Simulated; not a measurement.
# Cerium, fcc under PBE: testing the cold (Marzari-Vanderbilt) smearing

A convergence test of the cold (Marzari-Vanderbilt) smearing width. The geometry was relaxed under PBE beforehand and stays fixed; 7 values are run, from 0.01 to 1.0 eV. Wanted are the values from which on the energy stays within 10 and 1 meV/atom, and the pressure within 0.5 GPa, of the narrowest run. Within the series other settings stay, but some runs also write fields, which adds to their time. Spin polarisation is left out.

Method: DFT PBE, plane waves with PAW, scalar-relativistic.

### 1 Starting point

The structure is cubic, space group Fm-3m (No. 225). Conventional cell: a = 4.755 Å, b = 4.755 Å, c = 4.755 Å, α = 90.00°, β = 90.00°, γ = 90.00°. Ce (site symmetry m-3m) is surrounded by 12 Ce at 3.36 Å.

Structure file:

```cif
data_structure
_symmetry_space_group_name_H-M 'Fm-3m'
_symmetry_Int_Tables_number 225
_cell_length_a 4.7549
_cell_length_b 4.7549
_cell_length_c 4.7549
_cell_angle_alpha 90.000
_cell_angle_beta 90.000
_cell_angle_gamma 90.000
_cell_volume 107.50
loop_
_atom_site_label
_atom_site_type_symbol
_atom_site_symmetry_multiplicity
_atom_site_Wyckoff_symbol
_atom_site_fract_x
_atom_site_fract_y
_atom_site_fract_z
_atom_site_occupancy
Ce1 Ce 4 a 0.00000 0.00000 0.00000 1
```

### 2 Run at 0.01 eV

The run at 0.01 eV.

Contents of input.yaml:

```yaml
crystal:
  lattice:
    - [0.0, 2.3774557595, 2.3774557595]
    - [2.3774557595, 0.0, 2.3774557595]
    - [2.3774557595, 2.3774557595, 0.0]
  atoms:
    - { symbol: Ce, position: [0.0, 0.0, 0.0] }
hamiltonian:
  xc: pbe
  pseudopotentials:
    kind: paw
    paw:
      Ce: "pseudopotentials/Ce.paw"
basis:
  ecutwfc: 420
  fft_grid_basis: typed
kpoints:
  mp_grid: { grid: [11, 11, 11], shift: [0, 0, 0] }
magnetization:
  spin_polarized: false
scf:
  occupations: { method: cold, width: 0.01 }
  lower_state_search: "off"
output:
  stress: true
```

Command:

```sh
dft run input.yaml --threads 1 --pin off --max-ram 3584MiB --backend cpu --events-out ev --progress --plain --runs-dir out
```

The log of the run:

```text
band count auto-derived: 16 (N_el = 12.0; filled up to band 6; 10 by the electrons, moments and atoms)
Engine: dft, x86_64-unknown-linux-gnu
Pseudopotentials: kind: paw
Pseudopotential: Ce, paw, valence charge 12, recommended cutoff 420 eV (normal), <dir>
Functional definition: PBE
  parameter kappa = 0.804
  parameter beta = 0.06672455060314922
  exchange = pbe_x(kappa = kappa, mu = beta*pi^2/3)
  correlation = pbe_c(beta = beta)
Crystal: 1 atoms, lattice volume = 26.876 Å³
Basis set: ecut = 420 eV, 531 PW (Γ)
Bands: 16, of which v1, the nominal top of the filled ones, is band 6 counted from 1 (5 counted from 0)
Symmetry: 48 space group operations
Space group: Fm-3m (ITA 225), of the structure as read, at distance tolerance 3.0e-5 Å
k-points: 56 of 1331
Non-local potential: Ce, projectors of the file, l = 0: 3, l = 1: 2, l = 2: 2, l = 3: 3
PAW form: soft (Blöchl's): semilocal exchange-correlation on the pseudo side does not see the compensation charge
PAW one-centre angular grid: Ce, 590 points (default); XC on 64 Gauss nodes
Initial density: superposition of atomic densities (chi_scale 0.1, normalization cell)
Initial wavefunctions: pseudopotential atomic-orbital guess
Functional: x = pbe(κ = 0.804, μ = 0.2195149727645171), c = pbe(β = 0.06672455060314922)
SCF iter   1: F=—  HF=-6579.465102 eV  |F-HF|=—  |Δ(HF+E_count)|=         —  Δρ=2.56e-1  dr2=1.14e1  ethr=3.10e-3  ⟨swp⟩=5.3  Hψ=4273  notcnv=0  defer=19
preconditioner: auto → none  [insulator: Δε(μ)=0.072 eV  Ē_g=15.159 eV  σ=0.010 eV  W_gap=0.65  n_scr=8 (ndim 8)  ℏωp=22.7 eV  f_vac=0.002  D(μ)=2.63/eV (n_scr^D=26)  ε∞_Penn≈3.2]
SCF iter   2: F=—  HF=-6579.124660 eV  |F-HF|=—  |Δ(HF+E_count)|=   3.40e-1  S|Δr|=    0.00e0  Δρ=4.11e-1  dr2=4.38e1  ethr=3.10e-3  ⟨swp⟩=5.2  Hψ=3367  notcnv=0  defer=129  recentre
SCF iter   3: F=—  HF=-6576.823137 eV  |F-HF|=—  |Δ(HF+E_count)|=    2.30e0  S|Δr|=    0.00e0  Δρ=1.70e-1  dr2=5.12e0  ethr=3.10e-3  ⟨swp⟩=3.9  Hψ=2840  notcnv=0  defer=84
SCF iter   4: F=—  HF=-6575.662412 eV  |F-HF|=—  |Δ(HF+E_count)|=    1.16e0  S|Δr|=    0.00e0  Δρ=7.24e-2  dr2=5.54e-1  ethr=3.10e-3  ⟨swp⟩=3.2  Hψ=2558  notcnv=0  defer=95
SCF iter   5: F=—  HF=-6576.896370 eV  |F-HF|=—  |Δ(HF+E_count)|=    1.23e0  S|Δr|=    0.00e0  Δρ=2.49e-1  dr2=1.50e1  ethr=3.10e-3  ⟨swp⟩=3.6  Hψ=2284  notcnv=0  defer=88  recentre
SCF iter   6: F=—  HF=-6575.603070 eV  |F-HF|=—  |Δ(HF+E_count)|=    1.29e0  S|Δr|=    0.00e0  Δρ=1.06e-2  dr2=3.29e-2  ethr=3.10e-3  ⟨swp⟩=3.4  Hψ=2453  notcnv=0  defer=96
SCF iter   7: F=—  HF=-6575.599456 eV  |F-HF|=—  |Δ(HF+E_count)|=   3.61e-3  S|Δr|=    0.00e0  Δρ=6.02e-3  dr2=3.77e-3  ethr=2.74e-4  ⟨swp⟩=2.1  Hψ=1458  notcnv=0  defer=96
SCF iter   8: F=—  HF=-6575.656163 eV  |F-HF|=—  |Δ(HF+E_count)|=   5.67e-2  S|Δr|=    0.00e0  Δρ=3.81e-2  dr2=3.44e-1  ethr=3.14e-5  ⟨swp⟩=4.8  Hψ=2581  notcnv=0  defer=96  recentre
SCF iter   9: F=—  HF=-6575.607699 eV  |F-HF|=—  |Δ(HF+E_count)|=   4.85e-2  S|Δr|=    0.00e0  Δρ=1.37e-2  dr2=4.49e-2  ethr=3.14e-5  ⟨swp⟩=3.2  Hψ=2219  notcnv=0  defer=96
SCF iter  10: F=—  HF=-6575.605203 eV  |F-HF|=—  |Δ(HF+E_count)|=   2.50e-3  S|Δr|=    0.00e0  Δρ=1.11e-2  dr2=2.94e-2  ethr=3.14e-5  ⟨swp⟩=2.0  Hψ=1319  notcnv=0  defer=96
SCF iter  11: F=—  HF=-6575.600793 eV  |F-HF|=—  |Δ(HF+E_count)|=   4.41e-3  S|Δr|=    0.00e0  Δρ=1.66e-4  dr2=5.47e-6  ethr=3.14e-5  ⟨swp⟩=3.0  Hψ=1944  notcnv=0  defer=96
SCF iter  12: F=—  HF=-6575.600787 eV  |F-HF|=—  |Δ(HF+E_count)|=   6.07e-6  S|Δr|=    0.00e0  Δρ=4.37e-5  dr2=3.97e-7  ethr=4.56e-8  ⟨swp⟩=2.1  Hψ=1014  notcnv=0  defer=96
SCF iter  13: F=—  HF=-6575.600788 eV  |F-HF|=—  |Δ(HF+E_count)|=   4.39e-7  S|Δr|=    0.00e0  Δρ=7.80e-5  dr2=1.26e-6  ethr=8.33e-10  ⟨swp⟩=10.4  Hψ=4818  notcnv=0
SCF iter  14: F=-6575.600787 eV  HF=-6575.600787 eV  |F-HF|=4.26e-8  |Δ(HF+E_count)|=   1.41e-7  S|Δr|=    0.00e0  Δρ=1.71e-5  dr2=6.70e-8  ethr=8.33e-10  ⟨swp⟩=3.2  Hψ=2821  notcnv=0
SCF 1 converged in 14 iterations: F = -6575.600787 eV  dr2 = 6.70e-8
SCF converged after 14 iterations
Stability not checked: this state was not tested for a lower state beside it, because cold or Methfessel-Paxton smearing, or corrected tetrahedra, fill the levels in a way that the test cannot read (fill_not_monotonic; see scf.lower_state_search)
Free energy (F): -6575.600787 eV
Harris-Foulkes:  -6575.600787 eV  (|F-HF|=4.26e-8)
Internal energy: -6575.600780 eV  (E = F + TS)
E sigma→0 (E₀):  -6575.600785 eV
Entropy (-TS):   -0.000007 eV (-0.007 meV/atom)
Fermi energy:    16.038665 eV
--- Per-component energies (eV) ---
  E_band       = 17.680197
  E_kinetic    = 373.955641
  E_local      = -310.235602  (includes V_loc(G=0)·N_el)
  E_nonlocal   = -41.708468
  E_hartree    = 104.805326
  E_xc         = -224.275022
  E_vxc        = -249.361143  (∫ρ·V_xc dr)
  E_paw        = -5478.446247  (= ΣΔE_a)
  E_vpaw       = 35.423039  (= ΣTr[D̂ρ^β])
  E_aug_tail   = 0.000000  (compensation charges beyond the density's cutoff)
  E_ewald      = -999.696408
  E_smearing   = -0.000007  (= −TS)
  E_closure    = -0.000000  (closes the sum)
  Σ components = -6575.600787   (vs F -6575.600787, Δ=0.00e0)
--- Stress (GPa, compression-positive) ---
       -0.542895       0.000000      -0.000000
        0.000000      -0.542895      -0.000000
       -0.000000      -0.000000      -0.542895
  P = ⅓ Tr σ = -0.5429 GPa (-5.429 kbar)
```

Run time: 3.7 s. Hardware: 1 thread of Intel Xeon Platinum 8259CL at 2.50GHz (Skylake/Cascade Lake), shared host; peak memory 0.4 GiB.

### 3 Run at 0.03 eV

The run at 0.03 eV.

Changes to input.yaml since step 2:

```diff
@@ -21,3 +21,3 @@
 scf:
-  occupations: { method: cold, width: 0.01 }
+  occupations: { method: cold, width: 0.03 }
   lower_state_search: "off"
@@ -25 +25,5 @@
   stress: true
+  write_density: true
+  write_potential: true
+  elf: true
+  volumetric_format: npy
```

Command:

```sh
dft run input.yaml --threads 1 --pin off --max-ram 3584MiB --backend cpu --events-out ev --progress --plain --runs-dir out
```

The log of the run:

```text
band count auto-derived: 16 (N_el = 12.0; filled up to band 6; 10 by the electrons, moments and atoms)
[... 8 set-up lines as earlier in the session ...]
Crystal: 1 atoms, lattice volume = 26.876 Å³
Basis set: ecut = 420 eV, 531 PW (Γ)
Bands: 16, of which v1, the nominal top of the filled ones, is band 6 counted from 1 (5 counted from 0)
[... 2 set-up lines as earlier in the session ...]
k-points: 56 of 1331
[... 6 set-up lines as earlier in the session ...]
SCF iter   1: F=—  HF=-6579.465255 eV  |F-HF|=—  |Δ(HF+E_count)|=         —  Δρ=2.56e-1  dr2=1.14e1  ethr=3.10e-3  ⟨swp⟩=5.4  Hψ=4327  notcnv=0  defer=13
preconditioner: auto → none  [insulator: Δε(μ)=0.072 eV  Ē_g=15.159 eV  σ=0.030 eV  W_gap=0.82  n_scr=8 (ndim 8)  ℏωp=22.7 eV  f_vac=0.002  D(μ)=0.72/eV (n_scr^D=0)  ε∞_Penn≈3.2]
SCF iter   2: F=—  HF=-6579.122198 eV  |F-HF|=—  |Δ(HF+E_count)|=   3.43e-1  S|Δr|=    0.00e0  Δρ=4.11e-1  dr2=4.38e1  ethr=3.10e-3  ⟨swp⟩=5.2  Hψ=3368  notcnv=0  defer=126  recentre
SCF iter   3: F=—  HF=-6576.823998 eV  |F-HF|=—  |Δ(HF+E_count)|=    2.30e0  S|Δr|=    0.00e0  Δρ=1.70e-1  dr2=5.12e0  ethr=3.10e-3  ⟨swp⟩=3.9  Hψ=2762  notcnv=0  defer=84
SCF iter   4: F=—  HF=-6575.662690 eV  |F-HF|=—  |Δ(HF+E_count)|=    1.16e0  S|Δr|=    0.00e0  Δρ=7.24e-2  dr2=5.53e-1  ethr=3.10e-3  ⟨swp⟩=3.2  Hψ=2548  notcnv=0  defer=95
SCF iter   5: F=—  HF=-6576.894433 eV  |F-HF|=—  |Δ(HF+E_count)|=    1.23e0  S|Δr|=    0.00e0  Δρ=2.49e-1  dr2=1.49e1  ethr=3.10e-3  ⟨swp⟩=3.6  Hψ=2305  notcnv=0  defer=85  recentre
SCF iter   6: F=—  HF=-6575.603504 eV  |F-HF|=—  |Δ(HF+E_count)|=    1.29e0  S|Δr|=    0.00e0  Δρ=1.12e-2  dr2=3.65e-2  ethr=3.10e-3  ⟨swp⟩=3.4  Hψ=2439  notcnv=0  defer=93
SCF iter   7: F=—  HF=-6575.599542 eV  |F-HF|=—  |Δ(HF+E_count)|=   3.96e-3  S|Δr|=    0.00e0  Δρ=6.47e-3  dr2=4.71e-3  ethr=3.04e-4  ⟨swp⟩=2.1  Hψ=1482  notcnv=0  defer=93
SCF iter   8: F=—  HF=-6575.656972 eV  |F-HF|=—  |Δ(HF+E_count)|=   5.74e-2  S|Δr|=    0.00e0  Δρ=3.84e-2  dr2=3.50e-1  ethr=3.93e-5  ⟨swp⟩=4.0  Hψ=2242  notcnv=0  defer=93  recentre
SCF iter   9: F=—  HF=-6575.607586 eV  |F-HF|=—  |Δ(HF+E_count)|=   4.94e-2  S|Δr|=    0.00e0  Δρ=1.37e-2  dr2=4.53e-2  ethr=3.93e-5  ⟨swp⟩=3.1  Hψ=2168  notcnv=0  defer=93
SCF iter  10: F=—  HF=-6575.605543 eV  |F-HF|=—  |Δ(HF+E_count)|=   2.04e-3  S|Δr|=    0.00e0  Δρ=1.18e-2  dr2=3.29e-2  ethr=3.93e-5  ⟨swp⟩=2.0  Hψ=1214  notcnv=0  defer=93
SCF iter  11: F=—  HF=-6575.600770 eV  |F-HF|=—  |Δ(HF+E_count)|=   4.77e-3  S|Δr|=    0.00e0  Δρ=3.36e-4  dr2=2.33e-5  ethr=3.93e-5  ⟨swp⟩=3.1  Hψ=1811  notcnv=0  defer=93
SCF iter  12: F=—  HF=-6575.600767 eV  |F-HF|=—  |Δ(HF+E_count)|=   3.49e-6  S|Δr|=    0.00e0  Δρ=4.57e-5  dr2=4.46e-7  ethr=1.94e-7  ⟨swp⟩=1.6  Hψ=960  notcnv=0  defer=93
SCF iter  13: F=—  HF=-6575.600767 eV  |F-HF|=—  |Δ(HF+E_count)|=   3.93e-7  S|Δr|=    0.00e0  Δρ=3.43e-5  dr2=1.96e-7  ethr=8.33e-10  ⟨swp⟩=14.3  Hψ=5956  notcnv=0
SCF iter  14: F=-6575.600767 eV  HF=-6575.600767 eV  |F-HF|=1.71e-9  |Δ(HF+E_count)|=   9.31e-8  S|Δr|=    0.00e0  Δρ=5.68e-6  dr2=5.46e-9  ethr=8.33e-10  ⟨swp⟩=8.4  Hψ=3557  notcnv=0
SCF 1 converged in 14 iterations: F = -6575.600767 eV  dr2 = 5.46e-9
SCF converged after 14 iterations
Stability not checked: this state was not tested for a lower state beside it, because cold or Methfessel-Paxton smearing, or corrected tetrahedra, fill the levels in a way that the test cannot read (fill_not_monotonic; see scf.lower_state_search)
Free energy (F): -6575.600767 eV
Harris-Foulkes:  -6575.600767 eV  (|F-HF|=1.71e-9)
Internal energy: -6575.600970 eV  (E = F + TS)
E sigma→0 (E₀):  -6575.600835 eV
Entropy (-TS):   0.000203 eV (0.203 meV/atom)
Fermi energy:    16.047030 eV
--- Per-component energies (eV) ---
  E_band       = 17.679828
  E_kinetic    = 373.956151
  E_local      = -310.225757  (includes V_loc(G=0)·N_el)
  E_nonlocal   = -41.716796
  E_hartree    = 104.801068
  E_xc         = -224.276519
  E_vxc        = -249.363051  (∫ρ·V_xc dr)
  E_paw        = -5478.442708  (= ΣΔE_a)
  E_vpaw       = 35.426737  (= ΣTr[D̂ρ^β])
  E_aug_tail   = 0.000000  (compensation charges beyond the density's cutoff)
  E_ewald      = -999.696408
  E_smearing   = 0.000203  (= −TS)
  E_closure    = -0.000000  (closes the sum)
  Σ components = -6575.600767   (vs F -6575.600767, Δ=0.00e0)
--- Stress (GPa, compression-positive) ---
       -0.532213       0.000000      -0.000000
        0.000000      -0.532213       0.000000
        0.000000      -0.000000      -0.532213
  P = ⅓ Tr σ = -0.5322 GPa (-5.322 kbar)
--- Band table (eV; the first three rows and the last of 56) ---
  k-point 0: bands = ["-18.6428", "0.1090", "0.1090", "0.1090", "13.1876", "15.8873", "16.4574", "16.4574", "16.4574", "17.1932", "17.1932", "17.1932", "17.8041", "17.8041", "17.8041", "21.1547"]
  k-point 1: bands = ["-18.6056", "-0.1522", "0.0801", "0.0801", "13.5434", "15.7980", "16.4262", "16.4712", "16.4712", "17.0169", "17.0169", "17.1949", "17.8000", "18.1107", "18.1107", "21.0144"]
  k-point 2: bands = ["-18.5039", "-0.8034", "0.0037", "0.0037", "14.2566", "15.7670", "16.3400", "16.5129", "16.5129", "16.8153", "16.8153", "17.1997", "17.8895", "18.4857", "18.4857", "20.9479"]
  k-point 55: bands = ["-17.9807", "-1.8102", "-1.6722", "-0.8988", "14.8584", "16.0340", "16.2853", "16.3292", "16.7230", "16.7642", "16.9560", "17.0912", "17.4784", "18.1926", "20.4568", "24.4469"]
```

Wall time 4.1 s (1 thread of Intel Xeon Platinum 8259CL at 2.50GHz (Skylake/Cascade Lake), shared host); peak memory 0.4 GiB.

### 4 Run at 0.1 eV

The run at 0.1 eV.

Changes to input.yaml since step 3:

```diff
@@ -21,3 +21,3 @@
 scf:
-  occupations: { method: cold, width: 0.03 }
+  occupations: { method: cold, width: 0.1 }
   lower_state_search: "off"
@@ -25,5 +25 @@
   stress: true
-  write_density: true
-  write_potential: true
-  elf: true
-  volumetric_format: npy
```

Command:

```sh
dft run input.yaml --threads 1 --pin off --max-ram 3584MiB --backend cpu --events-out ev --progress --plain --runs-dir out
```

The log of the run:

```text
band count auto-derived: 16 (N_el = 12.0; filled up to band 6; 10 by the electrons, moments and atoms)
[... 8 set-up lines as earlier in the session ...]
Crystal: 1 atoms, lattice volume = 26.876 Å³
Basis set: ecut = 420 eV, 531 PW (Γ)
Bands: 16, of which v1, the nominal top of the filled ones, is band 6 counted from 1 (5 counted from 0)
[... 2 set-up lines as earlier in the session ...]
k-points: 56 of 1331
[... 6 set-up lines as earlier in the session ...]
SCF iter   1: F=—  HF=-6579.465294 eV  |F-HF|=—  |Δ(HF+E_count)|=         —  Δρ=2.56e-1  dr2=1.14e1  ethr=3.10e-3  ⟨swp⟩=5.6  Hψ=4657  notcnv=0  defer=3
preconditioner: auto → none  [insulator: Δε(μ)=0.072 eV  Ē_g=15.159 eV  σ=0.100 eV  W_gap=0.51  n_scr=8 (ndim 8)  ℏωp=22.7 eV  f_vac=0.002  D(μ)=1.10/eV (n_scr^D=14)  ε∞_Penn≈3.2]
SCF iter   2: F=—  HF=-6579.137026 eV  |F-HF|=—  |Δ(HF+E_count)|=   3.28e-1  S|Δr|=    0.00e0  Δρ=4.12e-1  dr2=4.41e1  ethr=3.10e-3  ⟨swp⟩=5.2  Hψ=3370  notcnv=0  defer=126  recentre
SCF iter   3: F=—  HF=-6576.828337 eV  |F-HF|=—  |Δ(HF+E_count)|=    2.31e0  S|Δr|=    0.00e0  Δρ=1.70e-1  dr2=5.13e0  ethr=3.10e-3  ⟨swp⟩=3.8  Hψ=2665  notcnv=0  defer=69
SCF iter   4: F=—  HF=-6575.664213 eV  |F-HF|=—  |Δ(HF+E_count)|=    1.16e0  S|Δr|=    0.00e0  Δρ=7.28e-2  dr2=5.65e-1  ethr=3.10e-3  ⟨swp⟩=3.2  Hψ=2532  notcnv=0  defer=76
SCF iter   5: F=—  HF=-6576.880117 eV  |F-HF|=—  |Δ(HF+E_count)|=    1.22e0  S|Δr|=    0.00e0  Δρ=2.47e-1  dr2=1.46e1  ethr=3.10e-3  ⟨swp⟩=3.6  Hψ=2300  notcnv=0  defer=74  recentre
SCF iter   6: F=—  HF=-6575.603685 eV  |F-HF|=—  |Δ(HF+E_count)|=    1.28e0  S|Δr|=    0.00e0  Δρ=1.31e-2  dr2=4.92e-2  ethr=3.10e-3  ⟨swp⟩=3.4  Hψ=2353  notcnv=0  defer=72
SCF iter   7: F=—  HF=-6575.597582 eV  |F-HF|=—  |Δ(HF+E_count)|=   6.10e-3  S|Δr|=    0.00e0  Δρ=5.33e-3  dr2=2.52e-3  ethr=4.10e-4  ⟨swp⟩=2.0  Hψ=1421  notcnv=0  defer=77
SCF iter   8: F=—  HF=-6575.654692 eV  |F-HF|=—  |Δ(HF+E_count)|=   5.71e-2  S|Δr|=    0.00e0  Δρ=3.85e-2  dr2=3.51e-1  ethr=2.10e-5  ⟨swp⟩=3.1  Hψ=2020  notcnv=0  defer=77
SCF iter   9: F=—  HF=-6575.604164 eV  |F-HF|=—  |Δ(HF+E_count)|=   5.05e-2  S|Δr|=    0.00e0  Δρ=1.20e-2  dr2=3.42e-2  ethr=2.10e-5  ⟨swp⟩=2.7  Hψ=1831  notcnv=0  defer=78
SCF iter  10: F=—  HF=-6575.603194 eV  |F-HF|=—  |Δ(HF+E_count)|=   9.71e-4  S|Δr|=    0.00e0  Δρ=1.10e-2  dr2=2.86e-2  ethr=2.10e-5  ⟨swp⟩=1.0  Hψ=860  notcnv=0  defer=78
SCF iter  11: F=—  HF=-6575.599025 eV  |F-HF|=—  |Δ(HF+E_count)|=   4.17e-3  S|Δr|=    0.00e0  Δρ=1.12e-4  dr2=2.36e-6  ethr=2.10e-5  ⟨swp⟩=2.0  Hψ=1601  notcnv=0  defer=78
SCF iter  12: F=—  HF=-6575.599025 eV  |F-HF|=—  |Δ(HF+E_count)|=   2.71e-7  S|Δr|=    0.00e0  Δρ=7.77e-5  dr2=7.62e-7  ethr=1.97e-8  ⟨swp⟩=2.1  Hψ=1051  notcnv=0  defer=73
SCF iter  13: F=—  HF=-6575.599025 eV  |F-HF|=—  |Δ(HF+E_count)|=   1.29e-7  S|Δr|=    0.00e0  Δρ=4.07e-5  dr2=3.14e-7  ethr=6.35e-9  ⟨swp⟩=1.0  Hψ=816  notcnv=0  defer=73
SCF iter  14: F=-6575.599025 eV  HF=-6575.599025 eV  |F-HF|=1.13e-9  |Δ(HF+E_count)|=   4.15e-8  S|Δr|=    0.00e0  Δρ=2.98e-6  dr2=1.81e-9  ethr=8.33e-10  ⟨swp⟩=9.0  Hψ=4432  notcnv=0
SCF 1 converged in 14 iterations: F = -6575.599025 eV  dr2 = 1.81e-9
SCF converged after 14 iterations
Stability not checked: this state was not tested for a lower state beside it, because cold or Methfessel-Paxton smearing, or corrected tetrahedra, fill the levels in a way that the test cannot read (fill_not_monotonic; see scf.lower_state_search)
Free energy (F): -6575.599025 eV
Harris-Foulkes:  -6575.599025 eV  (|F-HF|=1.13e-9)
Internal energy: -6575.602714 eV  (E = F + TS)
E sigma→0 (E₀):  -6575.600255 eV
Entropy (-TS):   0.003689 eV (3.689 meV/atom)
Fermi energy:    16.056589 eV
--- Per-component energies (eV) ---
  E_band       = 17.651749
  E_kinetic    = 374.014574
  E_local      = -310.186017  (includes V_loc(G=0)·N_el)
  E_nonlocal   = -41.808266
  E_hartree    = 104.785738
  E_xc         = -224.305063
  E_vxc        = -249.398654  (∫ρ·V_xc dr)
  E_paw        = -5478.407273  (= ΣΔE_a)
  E_vpaw       = 35.459342  (= ΣTr[D̂ρ^β])
  E_aug_tail   = 0.000000  (compensation charges beyond the density's cutoff)
  E_ewald      = -999.696408
  E_smearing   = 0.003689  (= −TS)
  E_closure    = 0.000000  (closes the sum)
  Σ components = -6575.599025   (vs F -6575.599025, Δ=0.00e0)
--- Stress (GPa, compression-positive) ---
       -0.493396       0.000000      -0.000000
        0.000000      -0.493396       0.000000
       -0.000000       0.000000      -0.493396
  P = ⅓ Tr σ = -0.4934 GPa (-4.934 kbar)
```

Run time: 3.2 s. Hardware: 1 thread of Intel Xeon Platinum 8259CL at 2.50GHz (Skylake/Cascade Lake), shared host; peak memory 0.4 GiB.

[end of part 1 of 2]
